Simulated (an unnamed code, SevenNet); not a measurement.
# Volume per atom of tetradymite Sb2Te3 at several levels of theory

No measured value is used here.

| level (code) | value (Å³/atom) |
|---|---|
| SevenNet-0 | 34.15 |
| PBE (unnamed code) | 34.16 |
| PBE-D3(BJ) (unnamed code) | ? |
| r²SCAN+rVV10 (unnamed code) | 32.80 |

Question: Some entries are withheld; supply them.

Answer: 
- PBE-D3(BJ) (unnamed code), value (Å³/atom): 31.48

PBE: for a layered or molecular solid the relaxed cell lies over 5 % above the published volume, where the minimum can be shallow. PBE: the cell comes from a level without a dispersion term, which matters for the spacing of layers, chains or molecules. Cutoffs differ between the levels. The unnamed code's density-functional and Hartree–Fock values are scalar-relativistic unless marked +SOC, with PAW data made under PBE.

Machine-learned potentials (SevenNet-0) are trained on DFT data: a solid inside that data is no test of them.
